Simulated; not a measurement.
**Scan of [OH···H···S], triplet**

Starting geometry:

| atom | x (Å) | y (Å) | z (Å) |
| --- | --- | --- | --- |
| O | -0.9316 | -0.2316 | 0.0000 |
| H | -1.1809 | 0.6949 | 0.0000 |
| H | 0.0280 | -0.2316 | 0.0000 |
| S | 2.0844 | -0.2316 | 0.0000 |

From there atom H3 is moved from one fragment to the other while all else, the fragments' distance too, stays fixed, so the hump isn't the reaction's barrier; atoms are numbered as listed. Energies are in kJ/mol, counted from the starting geometry at the same level. Kohn–Sham curves are unrestricted where that lies lower.

Basis cc-pVDZ. Only valence electrons are correlated (noble-gas cores frozen). R marks a restricted (for open shells ROHF) determinant, U an unrestricted one. Active spaces: valence = (14e, 10o) chosen from the atoms' valence shells.

Unrestricted rows (U, and Kohn–Sham where it breaks symmetry) aren't spin-pure: their determinants' ⟨S²⟩ exceeds S(S+1) by up to 0.12, so they mix in states of higher spin. Coupled cluster chose its determinant by a search with trial CCSD, here up to 0.21 eV above the lowest Hartree–Fock solution of its kind, and MP2 stands on that determinant too. Runs in a small pair space aren't shown, since their orbitals change along the scan.

Full CI isn't at hand for all of this; UCCSDT(Q) serves as the reference, and is uncertain by the last step of the cluster series or more. The frozen core follows each run's orbitals, which can shift R against U totals by a few meV.

| distance O1-H3 (Å) | UCCSDT(Q) | curve A | curve B | curve C | curve D |
| --- | --- | --- | --- | --- | --- |
| 0.892 | 13.6 | 13.4 | 14.0 | 12.5 | 13.3 |
| 0.960 | 0.0 | 0.0 | 0.0 | 0.0 | 0.0 |
| 1.056 | 20.1 | 20.5 | 18.7 | 21.9 | 20.6 |
| 1.153 | 64.6 | 65.5 | 60.8 | 68.7 | 65.6 |
| 1.249 | 114.2 | 123.7 | 101.4 | 117.5 | 115.8 |
| 1.346 | 146.4 | 192.8 | 130.1 | 149.7 | 148.0 |
| 1.443 | 156.6 | 197.9 | 139.1 | 156.7 | 158.6 |
| 1.539 | 150.8 | 181.0 | 134.8 | 146.7 | 152.6 |
| 1.636 | 144.1 | 167.9 | 130.5 | 136.5 | 145.3 |

Question: The curves come from B2PLYP, CASSCF (valence space), MRCISD+Q (valence space), RMP2. Compare each with UCCSDT(Q) and say which is which.

Answer: A: RMP2, B: B2PLYP, C: CASSCF (valence space), D: MRCISD+Q (valence space). Spread of the error against UCCSDT(Q), over the points where both stand: A 46.6, B 17.9, C 11.7, D 2.3 kJ/mol. 

In so small a basis the reference is far from its limit. A double hybrid takes much of its correlation from a semilocal functional, which needs less basis, so its difference from the reference holds the reference's basis and frozen-core error beside its own.

Cost: 175 timed runs behind this (inputs of 4 atoms) took 0.72 to 57 s of wall time each (median 7 s), on one thread of Arm Neoverse V2. Of these: B2PLYP/cc-pVDZ (9 runs), 3.9 to 15 s each; CCSD(T)/cc-pVDZ (17 runs), 4.8 to 27 s each; CCSDT(Q)/cc-pVDZ (18 runs), 34 to 57 s each. Launch command: `dft run in.yaml --threads 1 --pin off --events-out ev --progress --plain --max-ram 2393MiB`. The times give a sense of scale, and aren't a controlled comparison. The hosts were shared, and the program was a development build.
